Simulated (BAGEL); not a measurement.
# HF/STO-3G (density fitting with qzvpp-jkfit) run of C2H3P (ethynylphosphane)

What is the vertical ionisation energy of C2H3P (ethynylphosphane) at HF/STO-3G (density fitting with qzvpp-jkfit)? 

The results are computed with BAGEL 1.2.2.

## Step 1: The system as given

The species is C2H3P (6 atoms), meant as a singlet with charge 0. As SMILES, `C#CP`. The shape is that of a GFN2-xTB optimisation.

Bond lengths: C1–C2 1.202 Å, C2–P3 1.763 Å, C1–H4 1.051 Å, P3–H5 1.401 Å, P3–H6 1.401 Å. Angles: C1–C2–P3 174.1°, C2–C1–H4 177.3°, C2–P3–H5 94.6°, C2–P3–H6 94.6°, H5–P3–H6 92.3°.

## Step 2: A single-point energy at HF/STO-3G (density fitting with qzvpp-jkfit)

The input, input.json:

```json
{ "bagel": [

{
  "title": "molecule",
  "basis": "sto-3g",
  "df_basis": "qzvpp-jkfit",
  "angstrom": "true",
  "geometry": [
    { "atom": "C", "xyz": [   -1.317670,   -0.882830,   -0.123830 ] },
    { "atom": "C", "xyz": [   -0.242190,   -0.365280,    0.019160 ] },
    { "atom": "P", "xyz": [    1.392860,    0.234230,    0.296320 ] },
    { "atom": "H", "xyz": [   -2.272100,   -1.295750,   -0.273880 ] },
    { "atom": "H", "xyz": [    1.462050,    0.935690,   -0.914690 ] },
    { "atom": "H", "xyz": [    0.977060,    1.373930,    0.996910 ] }
  ]
},
{
  "title": "hf"
},
{
  "title": "print",
  "file": "orbitals.molden",
  "orbitals": "true"
}

]}
```

Launch:

```sh
BAGEL_NUM_THREADS=1 BAGEL input.json > input.out
```

Standard output:

```text
* using 1 threads per process

  ===============================================================
  ===============================================================

  *** Geometry ***

  { "atom" : "C", "xyz" : [     -2.490035,     -1.668307,     -0.234005 ] },
  { "atom" : "C", "xyz" : [     -0.457673,     -0.690279,      0.036207 ] },
  { "atom" : "P", "xyz" : [      2.632124,      0.442631,      0.559964 ] },
  { "atom" : "H", "xyz" : [     -4.293647,     -2.448613,     -0.517558 ] },
  { "atom" : "H", "xyz" : [      2.762874,      1.768198,     -1.728514 ] },
  { "atom" : "H", "xyz" : [      1.846376,      2.596351,      1.883887 ] },

  Number of auxiliary basis functions:      332

  Since a DF basis is specified, we compute 2- and 3-index integrals:
    o Being stored without compression. Storage requirement is 0.001 GB

  Number of basis functions:       22
  Number of electrons      :       30

    * METHOD: MOLECULE                             0.07

  *** RHF ***

  === Nuclear Repulsion ===
    81.7574811408

      * DIIS with orbital gradients will be used.

  === RHF iteration (sto-3g) ===
      0       -413.34971865          0.00849366           0.00
      1       -413.36768366          0.00413428           0.00
      2       -413.36962136          0.00197042           0.00
      3       -413.37016403          0.00016332           0.00
      4       -413.37017111          0.00004574           0.00
      5       -413.37017193          0.00002447           0.00
      6       -413.37017223          0.00000869           0.01
      7       -413.37017228          0.00000113           0.00
      8       -413.37017228          0.00000038           0.01
      9       -413.37017228          0.00000014           0.00
     10       -413.37017228          0.00000003           0.00
     11       -413.37017228          0.00000001           0.00
    * SCF iteration converged.

    * Permanent dipole moment:
           (   -0.083997,    -0.235043,     0.033162) a.u.

    * METHOD: HF                                   0.10

    * METHOD: PRINT                                0.00

  ===============================================================
```

Run time: 0.32 s. Hardware: 1 thread of Intel Xeon at 2.60GHz (Ice Lake), shared host; peak memory 0.082 GiB.

## Step 3: The doublet cation

The input, hf.json:

```json
{ "bagel" : [

{
  "title" : "molecule",
  "basis" : "sto-3g",
  "df_basis" : "qzvpp-jkfit",
  "angstrom" : true,
  "geometry" : [
    { "atom" : "C", "xyz" : [      -1.317670,      -0.882830,      -0.123830 ] },
    { "atom" : "C", "xyz" : [      -0.242190,      -0.365280,       0.019160 ] },
    { "atom" : "P", "xyz" : [       1.392860,       0.234230,       0.296320 ] },
    { "atom" : "H", "xyz" : [      -2.272100,      -1.295750,      -0.273880 ] },
    { "atom" : "H", "xyz" : [       1.462050,       0.935690,      -0.914690 ] },
    { "atom" : "H", "xyz" : [       0.977060,       1.373930,       0.996910 ] }
  ]
},

{
  "title" : "uhf",
  "charge" : 1,
  "nopen" : 1
},

{
  "title" : "print",
  "file" : "orbitals.molden",
  "orbitals" : true
}

]}
```

Launch:

```sh
BAGEL_NUM_THREADS=1 BAGEL hf.json > hf.out
```

Standard output:

```text
* using 1 threads per process

  ===============================================================
  ===============================================================

  *** Geometry ***

  { "atom" : "C", "xyz" : [     -2.490035,     -1.668307,     -0.234005 ] },
  { "atom" : "C", "xyz" : [     -0.457673,     -0.690279,      0.036207 ] },
  { "atom" : "P", "xyz" : [      2.632124,      0.442631,      0.559964 ] },
  { "atom" : "H", "xyz" : [     -4.293647,     -2.448613,     -0.517558 ] },
  { "atom" : "H", "xyz" : [      2.762874,      1.768198,     -1.728514 ] },
  { "atom" : "H", "xyz" : [      1.846376,      2.596351,      1.883887 ] },

  Number of auxiliary basis functions:      332

  Since a DF basis is specified, we compute 2- and 3-index integrals:
    o Being stored without compression. Storage requirement is 0.001 GB

  Number of basis functions:       22
  Number of electrons      :       30

    * METHOD: MOLECULE                             0.06

  *** Open-shell HF ***

  === Nuclear Repulsion ===
    81.7574811408

      * DIIS with orbital gradients will be used.

  === UHF iteration (sto-3g) ===
      0       -413.07222987          0.02142672           0.01
      1       -413.10059581          0.01010686           0.01
      2       -413.10469517          0.00673394           0.01
      3       -413.10664036          0.00120828           0.01
      4       -413.10750176          0.00074881           0.01
      5       -413.10808778          0.00067963           0.01
      6       -413.10884596          0.00057070           0.01
      7       -413.10953578          0.00044150           0.01
      8       -413.11040088          0.00027763           0.01
      9       -413.11081970          0.00023356           0.01
     10       -413.11126623          0.00014877           0.01
     11       -413.11143587          0.00005833           0.01
     12       -413.11143640          0.00005334           0.01
     13       -413.11143463          0.00001292           0.01
     14       -413.11143570          0.00000950           0.01
     15       -413.11143583          0.00000620           0.01
     16       -413.11143635          0.00000560           0.01
     17       -413.11143711          0.00000444           0.01
     18       -413.11143764          0.00000226           0.01
     19       -413.11143763          0.00000123           0.01
     20       -413.11143763          0.00000102           0.01
     21       -413.11143765          0.00000071           0.01
     22       -413.11143764          0.00000032           0.01
     23       -413.11143764          0.00000020           0.01
     24       -413.11143764          0.00000016           0.01
     25       -413.11143764          0.00000013           0.01
     26       -413.11143765          0.00000008           0.01
     27       -413.11143765          0.00000004           0.01
     28       -413.11143765          0.00000002           0.01
     29       -413.11143765          0.00000001           0.01
     30       -413.11143765          0.00000001           0.01
    * SCF iteration converged.

    * S^2 (UHF) is 0.9757

    * Permanent dipole moment:
           (   -0.571793,    -0.283408,    -0.079730) a.u.

    * METHOD: UHF                                  0.29

    * METHOD: PRINT                                0.00

  ===============================================================
```

Wall time 0.52 s (1 thread of Intel Xeon at 2.60GHz (Ice Lake), shared host); peak memory 0.082 GiB.

## Step 4: Results

At HF/STO-3G (density fitting with qzvpp-jkfit):

| quantity | value |
| --- | --- |
| singlet C2H3P: total energy | -413.37017 Eh |
| singlet C2H3P: dipole moment | 0.64 D |
| singlet C2H3P: HOMO energy | -7.72 eV |
| singlet C2H3P: LUMO energy | 10.09 eV |
| singlet C2H3P: HOMO–LUMO gap | 17.81 eV |
| doublet cation: total energy | -413.11144 Eh |
| doublet cation: ⟨S²⟩ | 0.976 |
| vertical ionisation energy (to the doublet cation) | 7.041 eV |

In words: Removing an electron at fixed nuclei costs 7.04 eV (162 kcal/mol). −ε(HOMO) before ionisation, 7.72 eV, is 0.68 eV above this ionisation energy. In a minimal basis such a difference can be off by several eV, whatever the method. ⟨S²⟩ (doublet cation) is 0.98 where a pure doublet has 0.75: the reference is spin-contaminated.
